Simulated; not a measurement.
Pulling on the C1–S2 bond in CH4S (SMILES CS) (multiplicity 1 held, fragments rigid). Energies count from the point at 1.823 Å.
Geometry at that point (charge 0, multiplicity 1):
```xyz
6

C     -1.06958    -0.43496     0.07831
S      0.58509     0.31877    -0.05436
H     -1.21400    -0.90357     1.04945
H     -1.78307     0.38051    -0.02709
H     -1.24093    -1.15564    -0.71845
H      1.29399    -0.81181     0.09604
```

Restricted levels (R-, RO-) in cc, def2 and unpolarised 6-31G sets keep to the state of the molecule at rest. Unrestricted levels (U-) break spin symmetry where that is lower. Active spaces are followed from a long bond inwards. Curves can end on different states.

Cores are frozen in the correlated methods.

The values were computed with an electronic-structure code. Values without a source in brackets are computed.

Task: One of these levels gives 284.6 kJ/mol for the energy at R = 5.834 Å. Name it.
(A) R-SCS-MP2/cc-pV(D+d)Z
(B) CASSCF(4,3)/cc-pV(D+d)Z
(C) R-CCSD(T)/cc-pV(D+d)Z
(D) U-CCSD/cc-pV(D+d)Z

Result: B, CASSCF(4,3)/cc-pV(D+d)Z. The others give 243.4 (R-SCS-MP2/cc-pV(D+d)Z), 322.2 (U-CCSD/cc-pV(D+d)Z), 215.1 (R-CCSD(T)/cc-pV(D+d)Z). At this distance the closed-shell reference no longer describes the broken bond, so the R-CCSD(T) and R-SCS-MP2 curves turn over and end too low: their values are failures of those methods, not the bond's true energy.

Doubts at one or more of the structures used: a restricted determinant that unrestricted orbitals would lower (R-SCS-MP2/cc-pV(D+d)Z, R-CCSD(T)/cc-pV(D+d)Z); a spin-contaminated determinant (U-CCSD/cc-pV(D+d)Z); other coupled-cluster roots lie near (R-CCSD(T)/cc-pV(D+d)Z); T1 above 0.05 (R-CCSD(T)/cc-pV(D+d)Z); active orbitals that take no part (CASSCF(4,3)/cc-pV(D+d)Z).
